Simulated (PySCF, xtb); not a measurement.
acetone (C3H6O), SMILES C(C)(C)=O.

GFN2-xTB run with xtb at its own geometry gives an orbital gap of 4.10 eV and a dipole moment of 3.42 D.

Geometry optimised at B3LYP-D3(BJ)/def2-SVP.

Task: What does r2SCAN/def2-TZVP run with PySCF give? (An estimate is asked for; the answer gives what the named calculation found.)

Result: gap 4.62 eV (levels -5.92 and -1.30 eV), dipole 2.96 D.
